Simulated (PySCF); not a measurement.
## What binds to ethylene, and how strongly

Gas-phase complexes of ethylene, each in one structure from a short search with a few starts, optimised by PBE0-D3(BJ)/def2-SVPD or PBE0-D3(BJ)/def2-TZVPD; other ways of binding may lie lower. Energies in kcal/mol, wB97M-D3(BJ)/def2-TZVPD, counterpoise-corrected (PySCF): interaction is complex less parts frozen as they stand in it, binding adds what it costs to deform them. Contacts are written partner···ethylene; electrostatic, Pauli and orbital are terms of the uncorrected same energy, whose rest is dispersion or correlation.

Frequency runs check only 3 of the 6 structures; an imaginary mode is left, so that the point isn't a minimum, in the complex with sulfur difluoride (110i cm⁻¹). 1 further partner within 0.25 kcal/mol of a listed one is not ranked.

Order these partners of ethylene by binding energy, strongest first: carbon dioxide, formic acid, sulfur dioxide, hydrogen fluoride, sulfur difluoride, fluoromethane.

hydrogen fluoride (-5.1), formic acid (-4.3), sulfur dioxide (-2.3), carbon dioxide (-1.7), fluoromethane (-1.4), sulfur difluoride (-0.7).
```json
{"partner": "hydrogen fluoride", "contact": "H···C", "distance (Å)": "2.21", "binding": "-5.1", "interaction": "-5.1", "electrostatic": "-6.8", "Pauli": "7.4", "orbital": "-4.8"}
{"partner": "formic acid", "contact": "H···C", "distance (Å)": "2.28", "binding": "-4.3", "interaction": "-4.6", "electrostatic": "-6.6", "Pauli": "7.3", "orbital": "-3.8"}
{"partner": "sulfur dioxide", "contact": "S···C", "distance (Å)": "3.14", "binding": "-2.3", "interaction": "-2.7", "electrostatic": "-6.1", "Pauli": "8.4", "orbital": "-3.2"}
{"partner": "carbon dioxide", "contact": "C···C", "distance (Å)": "3.39", "binding": "-1.7", "interaction": "-1.8", "electrostatic": "-2.0", "Pauli": "1.7", "orbital": "-0.5"}
{"partner": "fluoromethane", "contact": "F···H", "distance (Å)": "2.66", "binding": "-1.4", "interaction": "-1.4", "electrostatic": "-1.6", "Pauli": "1.7", "orbital": "-0.4"}
{"partner": "sulfur difluoride", "contact": "S···H", "distance (Å)": "2.94", "binding": "-0.7", "interaction": "-0.7", "electrostatic": "-0.4", "Pauli": "1.4", "orbital": "-0.7"}
```

Timing: 10 timed runs behind this (inputs of 8 to 11 atoms) needed 22 s to 11 min of wall time each (median 75 s), on one thread of various Arm Neoverse and Intel Xeon processors. The hosts were shared with other jobs.
